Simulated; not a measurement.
in.yaml

```yaml
crystal:
  periodic: [false, false, false]
  atoms:
    - {symbol: C, position_ang: [0.000000, 0.000000, 0.803040]}
    - {symbol: Li, position_ang: [0.000000, 0.000000, -1.815960]}
    - {symbol: H, position_ang: [0.000000, 0.876160, 1.468095]}
    - {symbol: H, position_ang: [0.000000, -0.876160, 1.468095]}
basis:
  gaussian: {orbitals: 6-31G}
magnetization: {spin_polarized: false, initial_magnetization: 1}
correlation: {method: ccsd, electrons: valence}
output: {forces: true}
```

```sh
$ dft run in.yaml --threads 1 --pin off --events-out ev --progress --plain --max-ram 2393MiB
```

Output:

```
317 factors; integrals over basis functions are off by at most 2.8e-4 eV
mean field evaluation 1: about -1259.7665 eV, gradient 1.8e1 eV
mean field evaluation 2: about -1259.7690 eV, gradient 1.8e1 eV
mean field evaluation 4: about -1259.2268 eV, gradient 1.2e1 eV
mean field evaluation 8: about -1259.9405 eV, gradient 1.3e-3 eV
mean field evaluation 16: about -1260.8433 eV, gradient 2.4e0 eV
mean field evaluation 32: about -1261.0252 eV, gradient 3.3e-6 eV
mean field evaluation 64: about -1258.4397 eV, gradient 4.8e-2 eV
mean field evaluation 96: about -1257.9488 eV, gradient 1.3e0 eV
mean field evaluation 128: about -1258.4397 eV, gradient 5.1e-3 eV
mean field evaluation 160: about -1258.1857 eV, gradient 1.6e-2 eV
mean field -1261.02524659 eV, -46.3418230586 hartree, gradient 1.5e-6 eV, S^2 0.750000; 7 other end points of the search recorded, 0 dependent functions left out
mean field evaluation 192: about -1261.1959 eV, gradient 6.4e-1 eV
mean field evaluation 224: about -1260.7356 eV, gradient 3.0e0 eV
determinant -1261.02524659 eV, -46.3418230586 hartree, with singles and doubles -1263.93862634 eV, -46.4488877897 hartree
determinant -1259.94049124 eV, -46.3019590349 hartree, with singles and doubles -1262.34121831 eV, -46.3901841272 hartree
determinant -1258.43971969 eV, -46.2468066976 hartree, with singles and doubles -1260.85998289 eV, -46.3357497295 hartree
determinant -1258.18568064 eV, -46.2374709348 hartree, with singles and doubles -1261.27584451 eV, -46.3510323621 hartree
determinant -1257.92776663 eV, -46.2279927694 hartree, with singles and doubles -1260.65144787 eV, -46.3280862090 hartree
1 core orbitals not correlated: weight in the atoms' cores, before any rotation towards them, 1.000 or more for the frozen orbitals, at most 0.000 for the correlated occupied ones
reference -1261.02524659 eV, -46.3418230586 hartree; 5, 4 occupied and 16, 17 virtual orbitals, 317 factors
second order -2.31379194 eV of doubles, -0.03759340 eV of singles
cycle   1  -2.91565194 eV  change   -2.3e-3 eV  update   3.7e-3
cycle   2  -2.91735226 eV  change   -1.7e-3 eV  update   2.9e-3
cycle   3  -2.91846536 eV  change   -1.1e-3 eV  update   1.9e-3
cycle   4  -2.91877340 eV  change   -3.1e-4 eV  update   1.0e-3
cycle   5  -2.91987233 eV  change   -1.1e-3 eV  update   6.5e-4
cycle   6  -2.92076587 eV  change   -8.9e-4 eV  update   3.6e-4
cycle   7  -2.92062954 eV  change    1.4e-4 eV  update   2.1e-4
cycle   8  -2.92042279 eV  change    2.1e-4 eV  update   8.9e-5
cycle   9  -2.92037837 eV  change    4.4e-5 eV  update   3.2e-5
cycle  10  -2.92038219 eV  change   -3.8e-6 eV  update   1.2e-5
cycle  11  -2.92038401 eV  change   -1.8e-6 eV  update   5.4e-6
cycle  12  -2.92038568 eV  change   -1.7e-6 eV  update   2.2e-6
cycle  13  -2.92038549 eV  change    1.9e-7 eV  update   9.8e-7
the calculation of the forces begins
Total energy: -1263.94563208 eV, -46.4491452457 hartree
Atom 0 at     0.000000     0.000000     0.803040 Å, force    -0.000000    -0.000000    -1.068053 eV/Å
Atom 1 at     0.000000     0.000000    -1.815960 Å, force    -0.000000     0.000000     1.666892 eV/Å
Atom 2 at     0.000000     0.876160     1.468095 Å, force    -0.000000     0.614597    -0.299420 eV/Å
Atom 3 at     0.000000    -0.876160     1.468095 Å, force    -0.000000    -0.614597    -0.299420 eV/Å
Dipole moment:     0.000000    -0.000000    -1.235020 e Å
```

Forces (eV/Å):
```
C    0.000  0.000 -1.068
Li   0.000  0.000  1.667
H    0.000  0.615 -0.299
H    0.000 -0.615 -0.299
```

Ran on 1 thread of AMD EPYC 7B13, shared host: 1.1 s wall, 0.1 GiB peak host memory.
